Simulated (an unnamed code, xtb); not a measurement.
One start, two levels: [SiCl4]+ (intended: bonds Cl1–Si2, Si2–Cl3, Si2–Cl4, Si2–Cl5), every atom displaced at random, sigma 0.30 A.

```xyz
5

Cl     1.2806    -1.9003    -0.2683
Si    -0.1656    -0.2938    -0.1260
Cl    -1.6071    -0.3226     1.0554
Cl     1.0030     1.4051     0.8458
Cl    -0.5109     1.1116    -1.5069
```
Charge +1, spin multiplicity 2.

With GFN2-xTB in xtb 6.7.1 the first stationary point (minimum) lies 63.4 kJ/mol below the start; the intended bonds are there; point group C2v.

Question: What does PBE0/def2-TZVP, unrestricted (unnamed code) give from the same start?

Answer: The same connectivity: the first stationary point (minimum) lies 97.1 kJ/mol below the start; the intended bonds are there; point group C2v.
Distances (Å): Cl1–Si2 1.966, Si2–Cl3 1.966, Si2–Cl4 2.090, Si2–Cl5 2.090; angles (°): Cl1–Si2–Cl3 117.6, Cl1–Si2–Cl4 113.4, Cl1–Si2–Cl5 113.4, Cl3–Si2–Cl4 113.4, Cl3–Si2–Cl5 113.4, Cl4–Si2–Cl5 79.8. GFN2-xTB: This xTB method has no spin polarisation; the multiplicity only sets the occupations.
PBE0: <S²> = 0.76. Bonds are judged by distance (1.2 times the sum of covalent radii, 1.32 for bridging hydrogen, 1.5 where pieces are held stiffly; atoms across a flat four-ring of two O, N, S or halogen bridges, and doubly bridged s-block atoms, are not joined).
